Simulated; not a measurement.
hcp Tl

Calculation: PBE (PAW).

Numerical settings: plane-wave cutoff 500 eV, 5×5×5 k mesh, Fermi–Dirac smearing 0.1 eV, cell of 36 sites, scalar-relativistic PAW data made under PBE.

Cell: relaxed at this level.

```json
{
 "vacancy_formation_energy": "0.47 eV",
 "vacancy_formation_energy_before_relaxation": "0.48 eV"
}
```

Note: energies are extrapolated to zero smearing, and mesh and cell size move such values by some hundredths of an eV or more.

Spin–orbit coupling is not included; it can shift volumes and moduli of such heavy elements.

Static lattice: no zero-point or thermal effects.

The result took around 30 core-minutes (rough).
